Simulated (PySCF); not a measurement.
Lewis adducts of B(CH3)3. All species are isolated molecules in the gas phase. One relaxed conformer stands for each flexible species; it need not be the lowest. Strings in code marks are SMILES.

All values below come from PySCF 2.14.0 with M06-2X/def2-TZVP // B3LYP-D3(BJ)/def2-SVP. All candidates: neutral, multiplicity 1. 

```
Item              Value
-------------  --------
dipole moment    7.38 D
HOMO           -8.32 eV
HOMO–LUMO gap   8.88 eV
```

Question: Say which member has these values.
A) [B(CH3)3(N(CH3)3)]
B) `N`
C) [B(CH3)3(CH3CN)]
D) `S`

Answer: C, [B(CH3)3(CH3CN)]. The others give `S`: 1.14 D, -8.68 eV, 10.16 eV; `N`: 1.81 D, -9.31 eV, 10.90 eV; [B(CH3)3(N(CH3)3)]: 4.47 D, -8.55 eV, 9.88 eV
